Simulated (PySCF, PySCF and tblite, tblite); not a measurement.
**C₅H₈O: conformers and averaged spectra**

Which conformers does C₅H₈O (`CC(=O)C1CC1`) populate, and what do their averaged NMR parameters look like?

Computed with tblite 0.8.0 (tight binding) and PySCF 2.14.0 (DFT, with response routines of our own); each step states its level. Atoms count from 0 throughout.

## (1) The molecule as given

14 atoms, charge 0, multiplicity 1; geometry from: MMFF94s geometry.

Bonds of the start (Å): C0–C1 1.52, C0–H6 1.09, C0–H7 1.10, C0–H8 1.09, C1–C3 1.49, C1–O2 1.21, C3–C4 1.50, C3–C5 1.51, C3–H9 1.10, C4–C5 1.49, C4–H10 1.09, C4–H11 1.09, C5–H12 1.09, C5–H13 1.08.

## (2) GFN2-xTB relaxation, conformer 1

The job: settings as JSON, then the geometry in Å.

```
{"job": {"xc": "GFN2-xTB", "basis": "xTB", "kind": "relax"}, "charge": 0, "multiplicity": 1}
C      2.118000     0.155600     0.393400
C      0.754000     0.645800    -0.060300
O      0.540800     1.804900    -0.344900
C     -0.308900    -0.392000    -0.118500
C     -1.368900    -0.339700    -1.176800
C     -1.738000    -0.045700     0.240300
H      2.040100    -0.250800     1.400300
H      2.819900     0.999700     0.407000
H      2.480200    -0.606600    -0.297800
H      0.014400    -1.396100     0.182300
H     -1.353700     0.492800    -1.881700
H     -1.713800    -1.273700    -1.615000
H     -2.328300    -0.777600     0.788900
H     -1.956400     0.982900     0.500200
```

On the command line:

```sh
$ OMP_NUM_THREADS=1 python ens_run.py task.json out
```

This one command runs the whole study; its stages follow in the order run.

Output:

```text
step      E/eV     max force
  0    -511.98204    0.907
  1    -511.99846    0.484
  2    -512.00394    0.250
  3    -512.00739    0.177
  4    -512.00908    0.113
  5    -512.01081    0.121
  6    -512.01324    0.119
  7    -512.01466    0.101
  8    -512.01584    0.086
  9    -512.01681    0.097
 10    -512.01765    0.073
 11    -512.01826    0.056
 12    -512.01869    0.045
 13    -512.01899    0.053
 14    -512.01918    0.035
 15    -512.01918    0.035
 16    -512.01924    0.021
 17    -512.01933    0.025
 18    -512.01938    0.027
 19    -512.01945    0.026
 20    -512.01953    0.026
 21    -512.01957    0.022
 22    -512.01962    0.024
 23    -512.01967    0.024
 24    -512.01972    0.024
 25    -512.01977    0.023
 26    -512.01980    0.018
 27    -512.01983    0.015
 28    -512.01986    0.013
 29    -512.01989    0.014
 30    -512.01991    0.010
 31    -512.01992    0.007
 32    -512.01992    0.005
 33    -512.01993    0.004
 34    -512.01993    0.005
 35    -512.01993    0.004
```

Relaxing gained 0.038 eV and moved the atoms by 0.04 Å on average (rms).

## (3) DFT optimisation, start 1: PBE0-D3(BJ)/def2-SVP

The job: settings as JSON, then the geometry in Å.

```
{"job": {"kind": "geom", "xc": "PBE0", "basis": "def2-SVP", "d3": "d3bj", "grid": 1, "maxiter": 40}, "charge": 0, "multiplicity": 1}
C      2.091432     0.171839     0.385793
C      0.726048     0.637530    -0.060279
O      0.491530     1.784788    -0.358589
C     -0.304338    -0.428955    -0.102391
C     -1.368572    -0.334495    -1.173617
C     -1.727707    -0.042744     0.235368
H      2.023463    -0.255864     1.384013
H      2.787911     1.005573     0.392701
H      2.453003    -0.600168    -0.290439
H      0.032124    -1.415279     0.187828
H     -1.287178     0.498683    -1.854994
H     -1.706598    -1.254672    -1.625064
H     -2.321551    -0.755127     0.787324
H     -1.890246     0.988418     0.509828
```

Output:

```text
step      E/eV     max force
  0     -7348.21515   0.5929
  1     -7348.25009   0.1575
  2     -7348.25103   0.0258
  3     -7348.25099   0.0094
```

It took 20 s on 1 thread of AMD EPYC 7B13, shared host; peak memory 0.47 GiB.

Gain 0.036 eV; displacement 0.04 Å root mean square.

## (4) Shieldings, conformer 1: PBE0/pcSseg-1 in chloroform

The job: settings as JSON, then the geometry in Å.

```
{"job": {"xc": "PBE0", "basis": "pcSseg-1", "solvent": "chloroform", "kind": "nmr", "pop": true}, "charge": 0, "multiplicity": 1}
C      2.102064     0.187938     0.381588
C      0.723044     0.612562    -0.049156
O      0.462776     1.757748    -0.345086
C     -0.318532    -0.455134    -0.095594
C     -1.370772    -0.331737    -1.175256
C     -1.735320    -0.038339     0.230442
H      2.064152    -0.248984     1.392526
H      2.780283     1.049845     0.372328
H      2.482992    -0.597042    -0.291138
H     -0.003765    -1.460717     0.194862
H     -1.249387     0.520398    -1.849376
H     -1.725664    -1.256919    -1.635338
H     -2.352714    -0.752320     0.780658
H     -1.859836     1.012226     0.506023
```

Output:

```text
coarse grid: 11480 points
cycle   1  E = -270.0411820330  dE =  8.357e-01  |g| = 7.638e-01  |ddm| = 3.208e+00
cycle   2  E = -269.7659732311  dE =  2.752e-01  |g| = 1.432e+00  |ddm| = 2.038e+00
cycle   3  E = -270.1520811487  dE = -3.861e-01  |g| = 1.458e-01  |ddm| = 1.536e+00
cycle   4  E = -270.1568589309  dE = -4.778e-03  |g| = 4.532e-02  |ddm| = 1.438e-01
cycle   5  E = -270.1573217112  dE = -4.628e-04  |g| = 8.890e-03  |ddm| = 3.952e-02
cycle   6  E = -270.1573379206  dE = -1.621e-05  |g| = 3.232e-03  |ddm| = 9.144e-03
cycle   7  E = -270.1573402758  dE = -2.355e-06  |g| = 5.958e-04  |ddm| = 3.423e-03
final grid: 110224 points
cycle   8  E = -270.2039731045  dE = -2.250e-05  |g| = 1.138e-02  |ddm| = 2.791e-02
cycle   9  E = -270.2039179491  dE =  5.516e-05  |g| = 2.058e-02  |ddm| = 2.394e-02
cycle  10  E = -270.2039994460  dE = -8.150e-05  |g| = 1.951e-03  |ddm| = 1.614e-02
cycle  11  E = -270.2040002435  dE = -7.976e-07  |g| = 1.364e-04  |ddm| = 1.499e-03
cycle  12  E = -270.2040002459  dE = -2.414e-09  |g| = 1.003e-04  |ddm| = 2.355e-04
cycle  13  E = -270.2040002484  dE = -2.463e-09  |g| = 1.026e-05  |ddm| = 9.403e-05
cycle  14  E = -270.2040002484  dE = -2.262e-11  |g| = 3.001e-06  |ddm| = 1.104e-05
converged SCF energy = -270.2040002484

GIAO shielding tensors (ppm)
atom      isotropic    diamagn.    paramagn.     s11        s22        s33       span
  0 C      150.842     251.713    -100.872    129.670    131.783    191.072     61.402
  1 C      -32.182     247.741    -279.923   -109.014    -91.703    104.172    213.186
  2 O     -245.892     403.293    -649.185   -750.686   -358.507    371.516   1122.202
  3 C      163.175     254.668     -91.494    121.308    151.858    216.358     95.050
  4 C      170.415     253.028     -82.613    142.908    170.825    197.513     54.605
  5 C      170.636     252.356     -81.719    143.354    170.868    197.687     54.333
  6 H       28.623      29.304      -0.681     25.471     28.206     32.193      6.722
  7 H       29.361      28.370       0.991     25.877     27.401     34.806      8.929
  8 H       28.626      29.092      -0.466     25.463     28.245     32.169      6.706
  9 H       29.422      33.562      -4.140     23.397     28.706     36.162     12.765
 10 H       30.389      31.112      -0.723     25.093     27.808     38.266     13.173
 11 H       30.317      30.104       0.213     24.798     26.039     40.113     15.314
 12 H       30.320      30.116       0.205     24.792     26.048     40.121     15.329
 13 H       30.368      31.110      -0.743     25.048     27.787     38.268     13.219
```

It took 17 s on 1 thread of AMD EPYC 7B13, shared host; peak memory 0.79 GiB.

This run: HOMO -7.35 eV, LUMO -0.35 eV; dipole 3.58 D.

The fields below are evaluated on a grid from the run's orbitals.

Frontier orbitals at PBE0/pcSseg-1, with the share of their density that lies nearest to each atom:

```tsv
orbital	energy (eV)	lies on
HOMO	-7.35	O2 61 %; C0, C3 about 10 % each; C1 7 %
LUMO	-0.35	C1 45 %; O2 27 %
```

ELF in a plane through or near 6 of the atoms.

Ten even steps from '0' (0.00) to '9' (1.00):
```
0000000000000000000000000000
0000000000000000000000000000
0000000000000000000000000000
0000000000000000000000000000
0000000000002886000000000000
0000000000008999500000000000
0000000121008999500000000000
0000002454105998300000000000
0000013655303512433210000000
0000145361767711668731000000
0000699824933974579852000000
0001899975742530147642000000
0000899930378620012110000000
0000399400673872000000000000
0000011004884985000000000000
0000000014787763000000000000
0000000001333220000000000000
0000000000000000000000000000
0000000000000000000000000000
0000000000000000000000000000
```
The map spans 11.1 Å across and 8.6 Å up, centred on the molecule. Atoms in the plane (x, y in Å): C0 (-2.2, 0.1), C1 (-0.8, -0.5), O2 (-0.6, -1.7), C3 (0.4, 0.4), H7 (-2.9, -0.7), H9 (0.1, 1.5).

On the surface of density 0.002 e/bohr³ the electrostatic potential runs from -2.04 V near O2 to 1.14 V near H9.

## (5) Single-point energy, conformer 1: PBE0/def2-TZVP in chloroform

Changed since step 4:

```diff
@@ -1,2 +1,2 @@
-{"job": {"xc": "PBE0", "basis": "pcSseg-1", "solvent": "chloroform", "kind": "nmr", "pop": true}, "charge": 0, "multiplicity": 1}
+{"job": {"xc": "PBE0", "basis": "def2-TZVP", "solvent": "chloroform", "kind": "sp"}, "charge": 0, "multiplicity": 1}
 C      2.102064     0.187938     0.381588
```

Output:

```text
coarse grid: 11480 points
cycle   1  E = -270.2251535975  dE =  8.269e-01  |g| = 7.840e-01  |ddm| = 2.737e+00
cycle   2  E = -269.9267426385  dE =  2.984e-01  |g| = 1.487e+00  |ddm| = 3.888e+00
cycle   3  E = -270.3404960911  dE = -4.138e-01  |g| = 1.567e-01  |ddm| = 3.201e+00
cycle   4  E = -270.3458304415  dE = -5.334e-03  |g| = 5.155e-02  |ddm| = 1.470e-01
cycle   5  E = -270.3464216285  dE = -5.912e-04  |g| = 9.738e-03  |ddm| = 4.095e-02
cycle   6  E = -270.3464409646  dE = -1.934e-05  |g| = 3.523e-03  |ddm| = 8.938e-03
cycle   7  E = -270.3464437950  dE = -2.830e-06  |g| = 6.046e-04  |ddm| = 4.800e-03
final grid: 110224 points
cycle   8  E = -270.3345618253  dE = -5.562e-05  |g| = 1.111e-02  |ddm| = 6.661e-02
cycle   9  E = -270.3345116993  dE =  5.013e-05  |g| = 1.975e-02  |ddm| = 2.052e-02
cycle  10  E = -270.3345862265  dE = -7.453e-05  |g| = 2.152e-03  |ddm| = 1.597e-02
cycle  11  E = -270.3345871334  dE = -9.069e-07  |g| = 2.242e-04  |ddm| = 2.554e-03
cycle  12  E = -270.3345871428  dE = -9.428e-09  |g| = 1.173e-04  |ddm| = 3.038e-04
cycle  13  E = -270.3345871461  dE = -3.287e-09  |g| = 1.633e-05  |ddm| = 1.170e-04
cycle  14  E = -270.3345871462  dE = -6.469e-11  |g| = 3.064e-06  |ddm| = 2.065e-05
converged SCF energy = -270.3345871462
```

It took 12 s on 1 thread of AMD EPYC 7B13, shared host; peak memory 0.91 GiB.

This run: HOMO -7.32 eV, LUMO -0.37 eV; dipole 3.61 D.

[end of part 1 of 2]
